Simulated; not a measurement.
Basis-set extrapolation for C₂H₂OS₂ (`S=COC=S`) (PBE0-D4/def2-TZVP geometry, frozen core, the Gaussian-basis code of the program). Multiplicity 1, RHF reference.

|  | def2-TZVPP | def2-QZVPP |
| --- | --- | --- |
| HF | -946.851161 | -946.880189 |
| MP2 correlation | -0.885707 | -0.954082 |
| CCSD(T) correlation | -0.965543 | not run |

Energies in hartree. Use E(X) = E(∞) + A·exp(−7.88·√X) for Hartree–Fock and E(X) = E(∞) + B·X^(−2.97) for correlation, with X = 3 and 4, and add CCSD(T) minus MP2 of the smaller set to the MP2 limit.

Question: What is the CCSD(T) energy at the basis-set limit?

Answer: HF limit: -946.880189 + (-0.029028) × 0.13774 = -946.88419. MP2 limit: -0.954082 + (-0.068375) × 0.74074 = -1.00473. Higher-order term: -0.965543 − (-0.885707) = -0.07984. Total: -947.96876 hartree, 399.2 kJ/mol below CCSD(T)/def2-TZVPP.

Wall times of runs on this molecule (7 atoms): PBE0-D4/def2-TZVPP single point, 3.6 s; PBE0-D4/def2-TZVP vibrational analysis, 2.4 min. They ran on 2 threads of AMD EPYC 7B13. The hosts were shared with other jobs. The program was a development build.
